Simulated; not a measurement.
**How the smallest direct gap on the k points sampled of chalcopyrite AgInS₂ moves with the method**

No measured value is used here.

```csv
level (code),value (eV),cell (Å³/atom)
LDA,0.19,23.05
PBE+SOC,0.35,23.78
PBEsol,0.26,23.85
r²SCAN,?,24.62
r²SCANh,1.34,23.78
```

### Question
Complete the blanks.

### Answer

- r²SCAN, value (eV): 0.82

Computed values are for a static lattice. Levels without +SOC have no spin–orbit coupling; where heavier elements are present it shifts gaps, mostly down, and can invert bands.  Values are at the level's own equilibrium cell; PBE+SOC at a fixed cell, not relaxed at this level and not confirmed as the measured one; r²SCANh at a fixed cell, not relaxed at this level and not confirmed as the measured one. Cutoffs and k meshes differ between the levels. The program's density-functional and Hartree–Fock values are scalar-relativistic unless marked +SOC, with PAW data made under PBE.
